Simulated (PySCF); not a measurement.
# AlHF (SMILES [F][AlH]): U-r2SCAN/STO-3G

Aim: the vertical ionisation energy of AlHF at U-r2SCAN/STO-3G, from 2 runs. Input form: a Python script.

The results are computed with PySCF 2.14.0.

9 further runs of the same task are left out: 9 set aside as unsound or not needed.

## Step 1: The structure to begin with

The species is AlHF (3 atoms), meant as a doublet with charge 0. SMILES: `[F][AlH]`. The coordinates come from a PBE0-D4/def2-TZVP relaxation.

Bond lengths: F1–Al2 1.656 Å, Al2–H3 1.607 Å. Angles: F1–Al2–H3 115.5°.

## Step 2: The energy at U-r2SCAN/STO-3G

The input, input.py:

```python
# [F][AlH]
from pyscf import gto, dft

mol = gto.M(
    atom='F 0.907100 0.893200 0.585600; Al -0.432500 0.318000 -0.199500; H -0.485400 -1.276100 -0.399300',
    spin=1,
    basis='sto-3g',
    verbose=4,
    max_memory=1860,
)

mf = dft.UKS(mol, xc='r2scan')
mf.conv_tol = 1e-10
mf.grids.level = 5
mf.kernel()
if not mf.converged:
    mf = mf.newton().run(mf.mo_coeff, mf.mo_occ)

e_final = mf.e_tot
print(f'total energy: {e_final:.8f} hartree')
```

The run is started by

```console
$ OMP_NUM_THREADS=1 python input.py
```

Standard output:

```text
PySCF version 2.14.0

[INPUT] num. atoms = 3
[INPUT] num. electrons = 23
[INPUT] charge = 0
[INPUT] spin (= nelec alpha-beta = 2S) = 1
[INPUT] symmetry False subgroup None
[INPUT] Mole.unit = angstrom
[INPUT] Symbol           X                Y                Z      unit          X                Y                Z       unit  Magmom
[INPUT]  1 F      0.907100000000   0.893200000000   0.585600000000 AA    1.714170567593   1.687903374462   1.106623618545 Bohr   0.0
[INPUT]  2 Al    -0.432500000000   0.318000000000  -0.199500000000 AA   -0.817306548874   0.600932907612  -0.377000361851 Bohr   0.0
[INPUT]  3 H     -0.485400000000  -1.276100000000  -0.399300000000 AA   -0.917273060864  -2.411479507557  -0.754567641539 Bohr   0.0

nuclear repulsion = 43.3969465141513
number of shells = 9
number of NR pGTOs = 45
number of NR cGTOs = 15
basis = sto-3g
ecp = {}

[... 37 lines left out ...]
WARN: HOMO -0.113389744577248 >= LUMO -0.113389744577245
[... 42 lines left out ...]
converged SCF energy = -338.39028612895  <S^2> = 0.75408851  2S+1 = 2.0040843
total energy: -338.39028613 hartree
```

It took 6 s on 1 thread of Arm Neoverse N1, shared host; peak memory 0.18 GiB.

## Step 3: The singlet cation, same level

The input, input.py:

```python
from pyscf import gto, dft

molecule = gto.M(
    atom='''
F        0.907100       0.893200       0.585600
Al      -0.432500       0.318000      -0.199500
H       -0.485400      -1.276100      -0.399300
''',
    max_memory=1860,
    basis='sto-3g',
    verbose=3,
    charge=1,
)

calc0 = dft.RKS(molecule)
calc0.xc = 'r2scan'
calc0.grids.level = 5
calc0.conv_tol = 1e-10
calc0.kernel()
if not calc0.converged:
    calc0 = calc0.newton().run(calc0.mo_coeff, calc0.mo_occ)

e_tot = calc0.e_tot
print('E = %.10f Eh' % e_tot)
```

The run is started by

```console
$ OMP_NUM_THREADS=1 python input.py
```

Standard output:

```text
converged SCF energy = -338.221753455105
E = -338.2217534551 Eh
```

It took 3.6 s on 1 thread of Arm Neoverse N1, shared host; peak memory 0.17 GiB.

## Step 4: Summary of results

At U-r2SCAN/STO-3G:

| quantity | value |
| --- | --- |
| doublet AlHF: total energy | -338.39029 Eh |
| doublet AlHF: dipole moment | 1.40 D |
| doublet AlHF: HOMO energy (highest over α and β) | -0.15 eV |
| doublet AlHF: LUMO energy (lowest over α and β) | 2.41 eV |
| doublet AlHF: ⟨S²⟩ | 0.754 |
| singlet cation: total energy | -338.22175 Eh |
| singlet cation: HOMO energy | -12.51 eV |
| singlet cation: LUMO energy | -8.71 eV |
| singlet cation: HOMO–LUMO gap | 3.81 eV |
| vertical ionisation energy (to the singlet cation) | 4.586 eV |

**Reading.** Removing an electron at fixed nuclei costs 4.59 eV (106 kcal/mol). Only the singlet of the ionised species was computed; a triplet could lie lower. In a minimal basis such a difference can be off by several eV, whatever the method. Mulliken charges (doublet AlHF) run from -0.27 on F1 to +0.53 on Al2.
